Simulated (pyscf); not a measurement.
Substitution at C: H₃C–InH–CH₃ + H atom (H•) → methane (CH₄) + [H₃C–InH]•

Gas phase, doublet surface, charge 0. Bonds broken: C1–In2. Bonds formed: C1–H11. PySCF, gas phase, ωB97X-D3(BJ)/def2-SVP geometries.

Transition state (Å):

```xyz
11

C     -0.7284    -2.3351    -1.3709
In    -1.6813    -0.3808    -0.4093
C     -0.8480     0.5221     1.3832
H     -1.6191    -2.9594    -1.2743
H     -0.5170    -1.8956    -2.3479
H      0.0848    -2.4544    -0.6538
H     -3.0884     0.3465    -1.1597
H      0.0305    -0.0265     1.7526
H     -0.5537     1.5634     1.1736
H     -1.6115     0.5455     2.1778
H     -0.0925    -3.6569    -2.0271
```

One imaginary mode, 1374i cm⁻¹; descent along it reached the two sides named.

```
bond    change  reactant side (Å)  saddle  product side
------  ------  -----------------  ------  ------------
C1–In2  breaks              2.161   2.377           3.2
C1–H11   forms                3.8   1.607         1.099
```

Electronic energies relative to the separated reactants (eV):

```tsv
level	barrier	reaction energy	reverse barrier
ωB97X-D3(BJ)/def2-TZVP	0.68	-1.80	2.48
PBE/def2-TZVP	0.25	-1.98	2.23
r²SCAN/def2-TZVP	0.27	-2.04	2.31
B3LYP-D3(BJ)/def2-TZVP	0.30	-2.13	2.43
PBE0-D3(BJ)/def2-TZVP	0.43	-1.93	2.35
M06-2X/def2-TZVP	0.54	-2.04	2.58
ωB97M-D3(BJ)/def2-TZVP	0.60	-1.98	2.57
HF/def2-TZVP	1.14	-1.96	3.10
```

With ωB97M-D3(BJ)/def2-TZVP energies and thermal terms (ideal gas, 1 atm, RRHO with modes under 100 cm⁻¹ raised to 100, one conformer, R ln 2 for rigid chiral ones), in eV:

```tsv
T (K)	ΔH‡	ΔG‡	ΔH	ΔG
298	0.62	0.91	-1.79	-1.87
600	0.60	1.20	-1.86	-1.93
900	0.58	1.51	-1.94	-1.95
1200	0.56	1.82	-2.00	-1.94
```

Abstraction by the radical was not located in this set and often lies lower. One saddle was located; it need not be the lowest between these sides. The angle at the attacked C is 180°. Elements past Kr carry the def2 core potentials, without spin-orbit coupling.
